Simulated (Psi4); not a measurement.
# NF3 (nitrogen trifluoride): HF/STO-3G

Aim: the vertical ionisation energy of NF3 (nitrogen trifluoride) at HF/STO-3G, from 2 runs. 

The results are computed with Psi4 1.11.

## (1) The structure to begin with

NF3: 4 atoms, total charge 0, spin state singlet. SMILES: `FN(F)F`. Geometry: relaxed at PBE0-D4/def2-TZVP.

Bond lengths: F1–N2 1.360 Å, N2–F3 1.360 Å, N2–F4 1.360 Å. Angles: F1–N2–F3 102.1°, F1–N2–F4 102.1°, F3–N2–F4 102.1°.

## (2) The energy at HF/STO-3G

File job.py:

```python
import psi4

psi4.set_memory(2200000000)
psi4.set_num_threads(1)
psi4.core.set_output_file('f3n.out', False)

molecule = psi4.geometry("""
0 1
F      1.16031074     0.00064251     2.01620549
N      0.66786701    -0.14012319    -0.50313958
F     -1.20239494    -1.90199045    -0.59004809
F     -0.62578281     2.04149003    -0.92301783
units bohr
symmetry c1
no_reorient
no_com
""")

psi4.set_options(dict(basis='STO-3G', puream=True, e_convergence=1e-09, d_convergence=1e-08, scf_type='pk'))

e_tot = psi4.energy("hf")
print('E =', round(e_tot, 9))
```

On the command line:

```console
python job.py
```

f3n.out:

```text
[...]
  Running in c1 symmetry.
[...]
  Nuclear repulsion =  134.276059561418833
[...]
  Multiplicity = 1
[...]
  Nalpha       = 17
  Nbeta        = 17
[...]
    Number of basis functions: 20
[...]
   @RHF iter   1:  -347.56507291348618   -1.53126e+00   2.47473e-02 ADIIS/DIIS
[...]
   @RHF iter  10:  -347.75210040109425   -2.44427e-12   3.81063e-09 DIIS
[...]
    Orbital Energies [Eh]
    ---------------------
    Doubly Occupied:
       1A    -26.040018     2A    -26.039922     3A    -26.039917
       4A    -15.599013     5A     -1.684610     6A     -1.535999
       7A     -1.535992     8A     -0.982379     9A     -0.693270
      10A     -0.693267    11A     -0.691105    12A     -0.562202
      13A     -0.562199    14A     -0.523067    15A     -0.499799
      16A     -0.499795    17A     -0.389695
[...]
  @RHF Final Energy:  -347.75210040109425
   => Energetics <=
    Nuclear Repulsion Energy =            134.2760595614188333
    One-Electron Energy =                -754.9118196389734976
    Two-Electron Energy =                 272.8836596764604110
    Total Energy =                       -347.7521004010942534
[...]
 Multipole Moments:
 ------------------------------------------------------------------------------------
     Multipole            Electronic (a.u.)      Nuclear  (a.u.)        Total (a.u.)
 ------------------------------------------------------------------------------------
 L = 1.  Multiply by 2.5417464519 to convert [e a0] to [Debye]
 Dipole X            :          1.2142730           -1.3357340           -0.1214610
 Dipole Y            :         -0.2549200            0.2804165            0.0254965
 Dipole Z            :         -0.9147665            1.0062791            0.0915126
 Magnitude           :                                                    0.1541992
[...]
```

On the terminal:

```text
E = -347.752100401
```

Wall time 1.8 s (1 thread of Intel Xeon Platinum 8488C (Sapphire Rapids), shared host); peak memory 0.18 GiB.

## (3) The doublet cation: energy and forces at UHF/STO-3G

File f3n.xyz:

```xyz
4
F3N
F      0.614010     0.000340     1.066930
N      0.353420    -0.074150    -0.266250
F     -0.636280    -1.006490    -0.312240
F     -0.331150     1.080310    -0.488440
```

File run_ase.py:

```python
import numpy as np
from ase.calculators.psi4 import Psi4
from ase.io import read

a = read('f3n.xyz')
calc = Psi4(atoms=a, method='scf', basis='STO-3G', memory='2200MB', num_threads=1, charge=1, multiplicity=2, label='calc', reference='uhf')
calc.psi4.set_options({'puream': True, 'e_convergence': 1e-09, 'd_convergence': 1e-08, 'scf_type': 'pk', 'maxiter': 100})
a.calc = calc

forces = a.get_forces()
print(f'energy: {a.get_potential_energy():.6f} eV')
print('forces / eV A^-1')
print(np.round(forces, 5))
```

On the command line:

```console
python run_ase.py
```

calc.dat:

```text
[...]
  Running in c1 symmetry.
[...]
  Nuclear repulsion =  134.276059580442933
[...]
  Multiplicity = 2
[...]
  Nalpha       = 17
  Nbeta        = 16
[...]
    Number of basis functions: 20
[...]
   @UHF iter   1:  -347.03433325015448   -1.00052e+00   3.49728e-02 DIIS/ADIIS
[...]
   @UHF iter  15:  -347.39333874045536   -9.66338e-13   5.57396e-09 DIIS
[...]
   @S^2 Observed:                7.926886945E-01
[...]
    Orbital Energies [Eh]
    ---------------------
    Alpha Occupied:
       1A    -26.545267     2A    -26.545170     3A    -26.545169
       4A    -16.144024     5A     -2.110363     6A     -1.954635
       7A     -1.954630     8A     -1.428099     9A     -1.145104
      10A     -1.118215    11A     -1.118211    12A     -0.985729
      13A     -0.985727    14A     -0.933513    15A     -0.903415
      16A     -0.903410    17A     -0.876456
    Alpha Virtual:
      18A      0.005867    19A      0.005882    20A      0.056293
    Beta Occupied:
[...]
  @UHF Final Energy:  -347.39333874045536
   => Energetics <=
    Nuclear Repulsion Energy =            134.2760595804429329
    One-Electron Energy =                -740.3354420646167000
    Two-Electron Energy =                 258.6660437437183759
    Total Energy =                       -347.3933387404553628
  UHF NO Occupations:
  HONO-2 :   15  A 1.9922268
  HONO-1 :   16  A 1.9922251
[...]
 Multipole Moments:
 ------------------------------------------------------------------------------------
     Multipole            Electronic (a.u.)      Nuclear  (a.u.)        Total (a.u.)
 ------------------------------------------------------------------------------------
 L = 1.  Multiply by 2.5417464519 to convert [e a0] to [Debye]
 Dipole X            :         -0.0332984            0.2619290            0.2286306
 Dipole Y            :          0.0069721           -0.0549564           -0.0479842
 Dipole Z            :          0.0250907           -0.1973249           -0.1722343
 Magnitude           :                                                    0.2902397
[...]
  -Total Gradient:
     Atom            X                  Y                   Z
    ------   -----------------  -----------------  -----------------
       1       -0.044840496329     0.004706977900    -0.021942069268
       2        0.054545305016    -0.011422968781    -0.041087750697
       3        0.000695479105     0.041373624337     0.028300693082
       4       -0.010400287791    -0.034657633457     0.034729126882
[...]
```

Standard output:

```text
energy: -9453.054243 eV
forces / eV A^-1
[[ 2.30579 -0.24204  1.12831]
 [-2.80483  0.58739  2.11282]
 [-0.03576 -2.12752 -1.45528]
 [ 0.5348   1.78217 -1.78584]]
```

Wall time 1.8 s (1 thread of Intel Xeon Platinum 8488C (Sapphire Rapids), shared host); peak memory 0.19 GiB.

## (4) Outcome

Level: HF/STO-3G.

| quantity | value |
| --- | --- |
| singlet NF3: total energy | -347.75210 Eh |
| singlet NF3: dipole moment | 0.39 D |
| singlet NF3: HOMO energy | -10.60 eV |
| singlet NF3: LUMO energy | 12.82 eV |
| singlet NF3: HOMO–LUMO gap | 23.43 eV |
| doublet cation: total energy | -347.39334 Eh |
| doublet cation: HOMO energy (highest over α and β) | -23.85 eV |
| doublet cation: LUMO energy (lowest over α and β) | -8.70 eV |
| doublet cation: ⟨S²⟩ | 0.793 |
| doublet cation: largest force on an atom | 3.560 eV/Å |
| vertical ionisation energy (to the doublet cation) | 9.762 eV |

**Reading.** The vertical ionisation energy comes to 9.76 eV (225 kcal/mol). −ε(HOMO) before ionisation, 10.60 eV, is 0.84 eV above this ionisation energy. In a minimal basis such a difference can be off by several eV, whatever the method.
